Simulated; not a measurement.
fcc Ir, treated with PBE (plane waves, PAW).

Settings: plane-wave cutoff 500 eV, 16×16×1 k mesh (along the axes of the cell as run), Fermi–Dirac smearing 0.1 eV, scalar-relativistic PAW data made under PBE.

Question: What does this level give for the surface energy of the (210) face and work function of the (210) face?

Answer: 
- surface energy of the (210) face: 3.08 J/m²
- work function of the (210) face: 4.99 eV

The slab of 20 atoms is relaxed and unreconstructed.

Spin–orbit coupling is not included.

The result took very roughly 3 core-hours.
